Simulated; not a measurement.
Molecule: C₅H₁₀Cl (charge 0, doublet). It need not be the lowest isomer of its formula. 
Structure (B3LYP-D3(BJ)/def2-TZVP minimum search):
```
C
H 1 1.0936
H 1 1.0953 2 106.69
C 1 1.5192 2 108.93 3 -115.23
H 4 1.0898 1 110.20 2 -173.70
C 4 1.5158 5 110.46 1 125.89
H 6 1.0890 4 111.21 5 56.72
H 6 1.0907 7 108.47 4 -121.98
H 6 1.0930 7 108.51 8 -117.58
C 1 1.5283 2 109.91 3 118.14
H 10 1.0966 1 109.65 2 179.81
H 10 1.1002 11 105.01 1 116.27
C 10 1.4837 11 110.05 12 118.56
H 13 1.0809 10 120.87 11 -37.37
H 13 1.0822 14 117.80 10 171.08
Cl 4 1.8305 5 103.77 1 -117.74
```
Charge 0, spin multiplicity 2.


Wanted: enthalpy of formation at 298 K (from the atomisation energy, B3LYP-D3(BJ)/def2-TZVP harmonic zero-point and thermal terms from the program, and the atoms' enthalpies of formation in the G2/97 table; no spin-orbit terms, and no core term in the frozen-core levels), in eV. Correlated levels leave the core frozen unless marked. Open shells are spin-unrestricted. No spin-orbit coupling. No relativistic terms. The coupled-cluster limit lacks core correlation, which all-electron functionals hold. Basis-set limits of correlation are two-point, X^-3; Hartree-Fock from the larger set. The bracket is a focal-point correction in the basis named.

```csv
level,program,enthalpy of formation at 298 K (eV)
PBE-D4/def2-TZVPD,unnamed code + dftd4,-1.12
BLYP-D4/def2-TZVPD,unnamed code + dftd4,0.60
PBE0/6-31G*,unnamed code,-0.33
r2SCANh-D4/def2-TZVPD,unnamed code + dftd4,0.11
CCSD/STO-3G,unnamed code,-2.31
CCSD(T)/6-31G,unnamed code,8.56
"RI-MP2/CBS(cc-pV(T+d)Z,cc-pV(Q+d)Z)+[CCSD(T)-MP2]/cc-pV(T+d)Z",unnamed code,0.22
```
